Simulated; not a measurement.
A nudged elastic band was laid between two geometries of C3H6OS (11 atoms, charge 0, multiplicity 1).

The calculation used RKS B3LYP-D4/6-31G*.

```
movable images  : 9
climbing image  : yes
spring          : 5.0 eV/Å²
optimiser       : quadratic models (default)
start path      : IDPP
force threshold : 0.03 eV/Å
iteration limit : 27
end points      : relaxed
```

Image 0:

```xyz
11
Properties=species:S:1:pos:R:3
O -1.636 0.578 -0.701
C -0.319 0.850 -0.312
C 0.553 -0.394 -0.547
C 0.573 -0.894 0.911
S -0.001 0.760 1.542
H -2.203 1.305 -0.396
H 0.045 1.792 -0.737
H 1.553 -0.106 -0.882
H 0.116 -1.081 -1.279
H 1.548 -1.191 1.301
H -0.162 -1.674 1.120
```

Image 10:

```xyz
11
Properties=species:S:1:pos:R:3
O -1.407 1.002 -1.082
C -0.327 0.812 -0.225
C 0.403 -0.506 -0.502
C 0.587 -0.941 0.965
S -0.684 0.277 1.558
H -1.775 1.887 -0.935
H 0.331 1.690 -0.202
H 1.319 -0.418 -1.097
H -0.292 -1.170 -1.022
H 1.574 -0.709 1.372
H 0.337 -1.979 1.190
```

(1) What changes between the two ends?

(2) Give the energies along the band, and the barrier.

(3) What is the geometry of the highest image?

## Answers

(1) No bond is made or broken. The dihedral O1–C2–C3–H8 goes from 143 to 100°.

(2) It converged. The highest image is number 5 of 0 to 10, 1.0 kJ/mol above the first end and 1.2 kJ/mol above the last; the last end lies 0.2 kJ/mol below the first. A vibrational analysis at the climbing image gives one clearly imaginary mode, 67i cm⁻¹: a first-order saddle point.

```tsv
image	path coordinate (Å)	energy (kJ/mol)	dihedral O1–C2–C3–H8 (°)
0	0.00	0.0	143
1	0.18	0.1	139
2	0.35	0.4	135
3	0.53	0.7	130
4	0.70	0.9	126
5	0.88	1.0	121
6	1.06	0.9	117
7	1.24	0.6	112
8	1.42	0.3	108
9	1.60	-0.1	104
10	1.77	-0.2	100
```

(3) 
```xyz
11
Properties=species:S:1:pos:R:3
O -1.551 0.797 -0.915
C -0.317 0.846 -0.260
C 0.479 -0.447 -0.513
C 0.586 -0.933 0.950
S -0.334 0.541 1.599
H -2.042 1.610 -0.714
H 0.217 1.777 -0.483
H 1.448 -0.267 -0.988
H -0.100 -1.120 -1.152
H 1.605 -0.986 1.340
H 0.074 -1.875 1.159
```

Run time: 2.7 min on 1 thread of Intel(R) Xeon(R) Platinum 8375C CPU @ 2.90GHz (Ice Lake), on a shared host, peak memory 0.22 GiB.
